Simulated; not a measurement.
## Rock-salt SrSe

Calculation: PBEsol (PAW).

Settings: plane-wave cutoff 500 eV, 6×6×1 k mesh (along the axes of the cell as run), gaussian smearing 0.02 eV, scalar-relativistic PAW data made under PBE.

Cell: relaxed at this level.

* **surface energy of the (100) face**: 0.40 J/m²
* **ionisation potential of the slab**: 4.57 eV

The slab of 8 atoms is relaxed and unreconstructed.
